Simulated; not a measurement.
# How the surface energy of the (100) face (lowest termination tried) of rock-salt LiF moves with the method

No measured value is used here.

```
level (code)     value (J/m²)
---------------  ------------
PBE             0.30
PBEsol           ___
RPBE            0.21
r²SCAN          0.43
```

Q: What belongs in the gaps?

A: 
- PBEsol, value (J/m²): 0.35

Computed faces are unreconstructed. RPBE: the PAW data were made under another functional than the one run. Each level is taken at its own relaxed cell. The program's density-functional and Hartree–Fock values are scalar-relativistic unless marked +SOC, with PAW data made under PBE.
